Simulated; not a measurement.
Nudged elastic band run: BFH6Si

The input (input.yaml):

```yaml
crystal:
  periodic: [false, false, false]
  atoms:
    - { symbol: B, position_ang: [-0.020256, -1.14209, -0.268513] }
    - { symbol: H, position_ang: [-0.045607, -1.768742, 0.75114] }
    - { symbol: F, position_ang: [1.146876, -0.856273, -0.792405] }
    - { symbol: H, position_ang: [-1.003184, -0.765689, -0.839176] }
    - { symbol: Si, position_ang: [0.110308, 3.068249, 1.282083] }
    - { symbol: H, position_ang: [0.816763, 3.646661, 2.44761] }
    - { symbol: H, position_ang: [0.884513, 3.327255, 0.047351] }
    - { symbol: H, position_ang: [-1.235782, 3.674212, 1.163418] }
    - { symbol: H, position_ang: [-0.030931, 1.604716, 1.473292] }
basis:
  gaussian: { orbitals: def2-SVP }
hamiltonian:
  xc: hf
neb:
  order_check: false
  images: 5
  f_tol: 0.05
  max_iterations: 60
  final_atoms:
    - { symbol: B, position_ang: [0.32988118, 0.71665112, -0.483162] }
    - { symbol: H, position_ang: [-0.96761927, -0.92102049, 2.28090984] }
    - { symbol: F, position_ang: [1.45437077, 0.03377464, -0.43975835] }
    - { symbol: H, position_ang: [-0.57088559, 0.22660586, -1.11147361] }
    - { symbol: Si, position_ang: [0.19235928, 2.53798543, 0.46058967] }
    - { symbol: H, position_ang: [1.20403658, 2.67799915, 1.53739113] }
    - { symbol: H, position_ang: [0.41018671, 3.6160543, -0.54112958] }
    - { symbol: H, position_ang: [-1.16235568, 2.71672198, 1.04238347] }
    - { symbol: H, position_ang: [-0.26727397, -0.81647298, 2.51904942] }
  initial_path:
    images:
      - { positions_ang: [[-0.020256, -1.14209, -0.268513], [-0.045607, -1.768742, 0.75114], [1.146876, -0.856273, -0.792405], [-1.003184, -0.765689, -0.839176], [0.110308, 3.068249, 1.282083], [0.816763, 3.646661, 2.44761], [0.884513, 3.327255, 0.047351], [-1.235782, 3.674212, 1.163418], [-0.030931, 1.604716, 1.473292]] }
      - { positions_ang: [[-0.0135974, -0.76187794, -0.17800144], [-0.03193796, -1.17826828, 1.01509669], [1.14613905, -0.57253159, -0.74619069], [-1.01182461, -0.5109282, -0.75774027], [0.10752128, 2.7565257, 1.09041706], [0.76935848, 3.15665995, 2.31486816], [0.90302428, 3.1872361, -0.03644879], [-1.23789606, 3.3503435, 1.02004093], [-0.00808706, 1.36113977, 1.54275837]] }
      - { positions_ang: [[-0.00693879, -0.38166588, -0.08748989], [-0.01826891, -0.58779456, 1.27905338], [1.14540209, -0.28879018, -0.69997638], [-1.02046523, -0.25616741, -0.67630454], [0.10473455, 2.44480239, 0.89875111], [0.72195396, 2.6666589, 2.18212631], [0.92153556, 3.0472172, -0.12024859], [-1.24001012, 3.02647499, 0.87666386], [0.01475688, 1.11756355, 1.61222474]] }
      - { positions_ang: [[-0.00028019, -0.00145382, 0.00302167], [-0.00459987, 0.00267915, 1.54301006], [1.14466514, -0.00504877, -0.65376207], [-1.02910584, -0.00140661, -0.59486881], [0.10194783, 2.13307909, 0.70708517], [0.67454945, 2.17665785, 2.04938447], [0.94004684, 2.9071983, -0.20404838], [-1.24212418, 2.70260649, 0.73328679], [0.03760082, 0.87398732, 1.68169111]] }
      - { positions_ang: [[0.1097736, 0.23791449, -0.15903955], [-0.32560634, -0.30522073, 1.78897665], [1.24790035, 0.00789236, -0.5824275], [-0.87636576, 0.07459755, -0.76707041], [0.13208498, 2.26804787, 0.62492], [0.85104516, 2.34377161, 1.87872002], [0.7634268, 3.14348364, -0.31640878], [-1.21553468, 2.70731165, 0.83631901], [-0.06402411, 0.31050055, 1.96081055]] }
      - { positions_ang: [[0.21982739, 0.4772828, -0.32110078], [-0.6466128, -0.61312061, 2.03494325], [1.35113556, 0.0208335, -0.51109292], [-0.72362567, 0.15060171, -0.93927201], [0.16222213, 2.40301665, 0.54275483], [1.02754087, 2.51088538, 1.70805558], [0.58680675, 3.37976897, -0.42876918], [-1.18894518, 2.71201682, 0.93935124], [-0.16564904, -0.25298622, 2.23992999]] }
      - { positions_ang: [[0.32988118, 0.71665112, -0.483162], [-0.96761927, -0.92102049, 2.28090984], [1.45437077, 0.03377464, -0.43975835], [-0.57088559, 0.22660586, -1.11147361], [0.19235928, 2.53798543, 0.46058967], [1.20403658, 2.67799915, 1.53739113], [0.41018671, 3.6160543, -0.54112958], [-1.16235568, 2.71672198, 1.04238347], [-0.26727397, -0.81647298, 2.51904942]] }
```

Run as:

```bash
$ dft run input.yaml --threads 1 --pin off --max-ram 2048MiB --backend cpu --events-out ev --progress --plain --runs-dir out
```

Output, in part (warnings, iteration lines, the closing report on the highest movable image, with atoms numbered from 0):

```
NEB end point (image 0): max|allowed force component| = 9.039e-3 eV/Å (the criterion of neb.relax_end_points is 1.000e-2)
NEB end point (image 6): max|allowed force component| = 1.264e-2 eV/Å (the criterion of neb.relax_end_points is 1.000e-2)
NEB iter   1: max|band force component| = 6.297e0 eV/Å  barrier→ = 5.8732 eV  barrier← = 5.0461 eV  Δτ_max = 0.2000 Å  (236 SCF iters)
NEB iter   2: max|band force component| = 2.821e0 eV/Å  barrier→ = 4.3558 eV  barrier← = 3.5287 eV  Δτ_max = 0.2000 Å  (167 SCF iters)
NEB iter   3: max|band force component| = 2.618e0 eV/Å  barrier→ = 2.9169 eV  barrier← = 2.0898 eV  Δτ_max = 0.2000 Å  (163 SCF iters)
NEB iter   4: max|band force component| = 3.117e0 eV/Å  barrier→ = 2.6502 eV  barrier← = 1.8231 eV  Δτ_max = 0.1000 Å  (152 SCF iters)
NEB iter   5: max|band force component| = 1.113e0 eV/Å  barrier→ = 2.3000 eV  barrier← = 1.4729 eV  Δτ_max = 0.0565 Å  (156 SCF iters)
NEB iter   6: max|band force component| = 6.296e-1 eV/Å  barrier→ = 2.2039 eV  barrier← = 1.3767 eV  Δτ_max = 0.1624 Å  (157 SCF iters)
NEB iter   7: max|band force component| = 8.492e-1 eV/Å  barrier→ = 2.0649 eV  barrier← = 1.2377 eV  Δτ_max = 0.0812 Å  (154 SCF iters)
NEB iter   8: max|band force component| = 1.176e0 eV/Å  barrier→ = 2.0203 eV  barrier← = 1.1932 eV  CI = image 3  Δτ_max = 0.0815 Å  (156 SCF iters)
NEB iter   9: max|band force component| = 9.617e-1 eV/Å  barrier→ = 2.1686 eV  barrier← = 1.3415 eV  CI = image 3  Δτ_max = 0.0814 Å  (159 SCF iters)
NEB iter  10: max|band force component| = 3.594e-1 eV/Å  barrier→ = 2.1464 eV  barrier← = 1.3193 eV  CI = image 3  Δτ_max = 0.1636 Å  (154 SCF iters)
NEB iter  11: max|band force component| = 1.951e0 eV/Å  barrier→ = 2.1350 eV  barrier← = 1.3079 eV  CI = image 3  Δτ_max = 0.0817 Å  (157 SCF iters)
NEB iter  12: max|band force component| = 4.366e-1 eV/Å  barrier→ = 2.1264 eV  barrier← = 1.2993 eV  CI = image 3  Δτ_max = 0.0793 Å  (156 SCF iters)
NEB iter  13: max|band force component| = 1.496e-1 eV/Å  barrier→ = 2.1214 eV  barrier← = 1.2943 eV  CI = image 3  Δτ_max = 0.0439 Å  (156 SCF iters)
NEB iter  14: max|band force component| = 1.217e-1 eV/Å  barrier→ = 2.1177 eV  barrier← = 1.2906 eV  CI = image 3  Δτ_max = 0.0399 Å  (148 SCF iters)
NEB iter  15: max|band force component| = 1.056e-1 eV/Å  barrier→ = 2.1134 eV  barrier← = 1.2863 eV  CI = image 3  Δτ_max = 0.0601 Å  (155 SCF iters)
NEB iter  16: max|band force component| = 8.075e-2 eV/Å  barrier→ = 2.1078 eV  barrier← = 1.2807 eV  CI = image 3  Δτ_max = 0.0818 Å  (154 SCF iters)
NEB iter  17: max|band force component| = 8.838e-2 eV/Å  barrier→ = 2.1028 eV  barrier← = 1.2757 eV  CI = image 3  Δτ_max = 0.0409 Å  (155 SCF iters)
NEB iter  18: max|band force component| = 4.928e-1 eV/Å  barrier→ = 2.1004 eV  barrier← = 1.2733 eV  CI = image 3  Δτ_max = 0.0205 Å  (154 SCF iters)
NEB iter  19: max|band force component| = 9.847e-2 eV/Å  barrier→ = 2.0996 eV  barrier← = 1.2724 eV  CI = image 3  Δτ_max = 0.0409 Å  (155 SCF iters)
NEB iter  20: max|band force component| = 4.319e-1 eV/Å  barrier→ = 2.0992 eV  barrier← = 1.2720 eV  CI = image 3  Δτ_max = 0.0205 Å  (153 SCF iters)
NEB iter  21: max|band force component| = 7.549e-2 eV/Å  barrier→ = 2.0990 eV  barrier← = 1.2719 eV  CI = image 3  Δτ_max = 0.0413 Å  (157 SCF iters)
NEB iter  22: max|band force component| = 4.110e-1 eV/Å  barrier→ = 2.0989 eV  barrier← = 1.2718 eV  CI = image 3  Δτ_max = 0.0205 Å  (157 SCF iters)
NEB iter  23: max|band force component| = 3.966e-2 eV/Å  barrier→ = 2.0989 eV  barrier← = 1.2718 eV  CI = image 3  Δτ_max = 0.0000 Å  (371 SCF iters)
Total energy: -11328.11879525 eV, -416.3006872509 hartree
Atom 0 at     0.125020     0.225327     0.185372 Å, force     0.008613    -0.002380     0.001398 eV/Å
Atom 1 at    -0.370978    -0.545911     1.115931 Å, force    -0.002081     0.000331    -0.000003 eV/Å
Atom 2 at     1.381234    -0.171239    -0.169398 Å, force    -0.003322     0.001564     0.000191 eV/Å
Atom 3 at    -0.793348     0.238846    -0.582989 Å, force    -0.000157    -0.000126    -0.000292 eV/Å
Atom 4 at     0.093401     2.290881     0.776290 Å, force    -0.000352    -0.000322     0.000233 eV/Å
Atom 5 at     0.954926     2.662997     1.924196 Å, force     0.001048    -0.000210    -0.000723 eV/Å
Atom 6 at     0.614394     2.936699    -0.447517 Å, force    -0.001131     0.000275    -0.000391 eV/Å
Atom 7 at    -1.295129     2.729629     1.049003 Å, force     0.000258    -0.000051     0.001172 eV/Å
Atom 8 at    -0.086820     0.421069     1.413911 Å, force    -0.002877     0.000919    -0.001584 eV/Å
Dipole moment:    -0.306145     0.123709     0.329417 e Å
```

The run converged. Neighbouring images differ by up to 1.8 eV, so the band resolves the path poorly. A vibrational analysis at the climbing image gives one clearly imaginary mode, 1346i cm⁻¹: a first-order saddle point. The orbitals stay closed-shell, which can raise the energy where a bond breaks towards radicals; this wasn't checked here.

Final band (atoms are numbered from 1 in the order of the input):

```json
{"image": "0", "path coordinate (Å)": "0.00", "energy (kcal/mol)": "0.0", "B1–H2 (Å)": "1.20", "Si5–H9 (Å)": "1.48", "B1–Si5 (Å)": "4.49"}
{"image": "1", "path coordinate (Å)": "1.20", "energy (kcal/mol)": "0.5", "B1–H2 (Å)": "1.20", "Si5–H9 (Å)": "1.48", "B1–Si5 (Å)": "3.73"}
{"image": "2", "path coordinate (Å)": "2.40", "energy (kcal/mol)": "6.3", "B1–H2 (Å)": "1.19", "Si5–H9 (Å)": "1.49", "B1–Si5 (Å)": "3.00"}
{"image": "3", "path coordinate (Å)": "3.61", "energy (kcal/mol)": "48.4", "B1–H2 (Å)": "1.31", "Si5–H9 (Å)": "1.98", "B1–Si5 (Å)": "2.15"}
{"image": "4", "path coordinate (Å)": "4.55", "energy (kcal/mol)": "25.6", "B1–H2 (Å)": "2.08", "Si5–H9 (Å)": "2.69", "B1–Si5 (Å)": "2.05"}
{"image": "5", "path coordinate (Å)": "5.49", "energy (kcal/mol)": "19.6", "B1–H2 (Å)": "2.81", "Si5–H9 (Å)": "3.40", "B1–Si5 (Å)": "2.06"}
{"image": "6", "path coordinate (Å)": "6.43", "energy (kcal/mol)": "19.1", "B1–H2 (Å)": "3.46", "Si5–H9 (Å)": "3.96", "B1–Si5 (Å)": "2.06"}
```

The run took 98 s on 1 thread of Arm Neoverse V2, on a shared host, peak memory 0.16 GiB.
